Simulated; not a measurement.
Basis-set extrapolation for C4H7N (`CC1=NC1C`) (PBE0-D4/def2-TZVP geometry, frozen core). Multiplicity 1, RHF reference.

```json
{"": "HF", "def2-TZVPP": "-210.008686", "def2-QZVPP": "-210.018319"}
{"": "MP2 correlation", "def2-TZVPP": "-0.867957", "def2-QZVPP": "-0.923183"}
{"": "CCSD(T) correlation", "def2-TZVPP": "-0.942723", "def2-QZVPP": "not run"}
```

Energies in hartree. Use E(X) = E(∞) + A·exp(−7.88·√X) for Hartree–Fock and E(X) = E(∞) + B·X^(−2.97) for correlation, with X = 3 and 4, and add CCSD(T) minus MP2 of the smaller set to the MP2 limit.

Task: What is the CCSD(T) energy at the basis-set limit?

Result: HF limit: -210.018319 + (-0.009633) × 0.13774 = -210.01965. MP2 limit: -0.923183 + (-0.055226) × 0.74074 = -0.96409. Higher-order term: -0.942723 − (-0.867957) = -0.07477. Total: -211.05851 hartree, 281.2 kJ/mol below CCSD(T)/def2-TZVPP.

Wall-clock times of runs on this molecule (12 atoms): PBE0-D4/def2-TZVPP single point, 2 s; CCSD(T)/def2-TZVPP single point, 2 min. They ran on 4 threads of Arm Neoverse V2. The hosts were shared, so the times are rough. The program was a development build.
